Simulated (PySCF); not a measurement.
1,2-butanediamine, C4H12N2.
Geometry (PBE0-D3(BJ)/def2-SVP, Å), atoms numbered from 1 in this order:
```
atom  x, y, z in Å
C1    -2.2747    0.1770    0.1911
C2    -0.9884   -0.4486   -0.3206
C3     0.2458   -0.1328    0.5327
N4     0.4963    1.2886    0.7354
C5     1.5062   -0.7613   -0.0630
N6     1.9027   -0.0557   -1.2695
H7    -2.2072    1.2763    0.2127
H8    -2.5087   -0.1600    1.2149
H9    -3.1328   -0.0831   -0.4468
H10   -0.7758   -0.1132   -1.3505
H11   -1.1073   -1.5449   -0.3746
H12    0.1003   -0.5805    1.5330
H13    0.4142    1.7708   -0.1601
H14   -0.2096    1.6979    1.3419
H15    2.2897   -0.7733    0.7214
H16    1.2924   -1.8116   -0.3213
H17    2.3572    0.8174   -1.0074
H18    2.5944   -0.5902   -1.7885
```

The calculation used PySCF, PBE0-D3(BJ)/def2-SVP geometry optimisation, gas phase.

Take the most abundant isotopes and a rigid rotor. The values belong to one conformer with, in the numbering `[CH3:1][CH2:2][C@H:3]([NH2:4])[CH2:5][NH2:6]`, C1–C2–C3–N4 -55°, C2–C3–N4–H -47° and 70°, C2–C3–C5–N6 72°, C3–C5–N6–H 77° and -166°.

Task: What are A, B and C (MHz)?

Result: Ia = 86.97, Ib = 232.99, Ic = 265.11 u·Å²; 505379 MHz·u·Å²/I gives A = 5811, B = 2169, C = 1906 MHz.

Task: Classify the top.

Result: An asymmetric top: κ = (2 × 2169 − 5811 − 1906)/(5811 − 1906) = -0.87.

Task: What does the inertial defect say?

Result: Not planar: Δ = Ic − Ia − Ib = -54.85 u·Å². For a rigid frame Δ = −2 Σ m c², so Σ m c² = 27.43 u·Å² lies off the ab plane: 11.41 from hydrogen and 16.02 from heavier atoms. The atom farthest from that plane is 1.60 Å away.

Task: Predict some low-J microwave lines.

Result: The dipole components are |μa| = 0.18 D, |μb| = 0.09 D, |μc| = 0.07 D. Intensities carry the squares of the components, which stand as 1.00 : 0.29 : 0.15 (a : b : c). Some lines, for components of 0.1 D or more:

```json
{"type": "a", "branch": "Q", "J(Ka,Kc)": "2(1,1) ← 2(1,2)", "MHz": "788", "lower level (cm⁻¹)": "0.521"}
{"type": "a", "branch": "Q", "J(Ka,Kc)": "3(1,2) ← 3(1,3)", "MHz": "1576", "lower level (cm⁻¹)": "0.915"}
{"type": "a", "branch": "R", "J(Ka,Kc)": "1(0,1) ← 0(0,0)", "MHz": "4075", "lower level (cm⁻¹)": "0.000"}
{"type": "a", "branch": "R", "J(Ka,Kc)": "2(1,2) ← 1(1,1)", "MHz": "7888", "lower level (cm⁻¹)": "0.257"}
{"type": "a", "branch": "R", "J(Ka,Kc)": "2(0,2) ← 1(0,1)", "MHz": "8137", "lower level (cm⁻¹)": "0.136"}
{"type": "a", "branch": "R", "J(Ka,Kc)": "2(1,1) ← 1(1,0)", "MHz": "8414", "lower level (cm⁻¹)": "0.266"}
{"type": "a", "branch": "R", "J(Ka,Kc)": "3(1,3) ← 2(1,2)", "MHz": "11824", "lower level (cm⁻¹)": "0.521"}
{"type": "a", "branch": "R", "J(Ka,Kc)": "3(0,3) ← 2(0,2)", "MHz": "12172", "lower level (cm⁻¹)": "0.407"}
{"type": "a", "branch": "R", "J(Ka,Kc)": "3(2,2) ← 2(2,1)", "MHz": "12226", "lower level (cm⁻¹)": "0.911"}
{"type": "a", "branch": "R", "J(Ka,Kc)": "3(2,1) ← 2(2,0)", "MHz": "12281", "lower level (cm⁻¹)": "0.912"}
{"type": "a", "branch": "R", "J(Ka,Kc)": "3(1,2) ← 2(1,1)", "MHz": "12612", "lower level (cm⁻¹)": "0.547"}
```

Task: Estimate the classical rotational partition function at 50 K, 200 K and 298.15 K.

Result: Point group C1, symmetry number σ = 1; q = (√π/σ)·√((kT/h)³/(ABC)), k/h = 20836.6 MHz/K: 12200 at 50 K, 97300 at 200 K, 177000 at 298.15 K.

No PBE0-D3(BJ)/def2-SVP frequencies stand behind this structure, so it isn't proved a minimum. Constants of a rigid frame at the computed geometry: no zero-point averaging, no centrifugal distortion. A rigid rotor knows nothing of inversion at nitrogen or internal rotation, which can split or shift real lines. Quadrupole hyperfine structure (14N) is left out.

Hardware: one thread, Arm Neoverse V1 (aarch64), no GPU, shared host. Cost: 59 s of wall time, 0.76 GiB resident at most. These figures are those of the optimisation.
